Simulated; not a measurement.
Two isomers of C3H4FN: A = `CC(F)=C=N`, B = `C=C=C(N)F`.

Program: an electronic-structure code. Geometries: PBE0-D4/def2-TZVP. ΔE: electronic, gas phase. CCSD(T)/CBS adds triple-zeta CCSD(T) − MP2 to the extrapolated MP2 energy (def2 sets, frozen cores). DFT in def2-TZVPP. Each species was taken in one conformer, which may not be the lowest.

Task: Which isomer does CCSD(T)/CBS put lower? Give the gap. (Estimate.)

Result: The calculation gave: A, by 3.6 kcal/mol.

Task: Give E(B) − E(A) in kcal/mol with CCSD(T)/def2-TZVPP, PBE-D4, LDA (SPW92), BLYP-D4, CCSD(T)/def2-SVP, B2PLYP, r2SCAN-D4. (An estimate is asked.)

Result: Computed: CCSD(T)/def2-TZVPP 4.3, PBE-D4 4.3, LDA (SPW92) 2.0, BLYP-D4 4.6, CCSD(T)/def2-SVP 5.4, B2PLYP 4.4, r2SCAN-D4 4.0. None reverses the order clearly.

Task: Does the order hold for the free energy at 298.15 K (harmonic terms from PBE0-D4)? (Estimate.)

Result: Computed: Yes: G(B) − G(A) = +3.8 kcal/mol, for one conformer each.

Largest T1 diagnostic: 0.013.

At CCSD(T), def2-SVP lies +1.9 kcal/mol from the extrapolated value and def2-TZVPP +0.7 kcal/mol. From BLYP to BHLYP (50 % exact exchange), in def2-TZVPP and without D4, E(B) − E(A) moves by −1.3 kcal/mol.

Wall-clock times of runs on species here (9 atoms): BLYP-D4/def2-TZVPP single point (2 runs), 2.2 to 2.3 s each; PBE0-D4/def2-TZVP vibrational analysis (2 runs), 2.3 to 2.5 min each. They ran on 2 threads of Arm Neoverse V1 or Arm Neoverse V2. The hosts were shared with other jobs. The program was a development build.
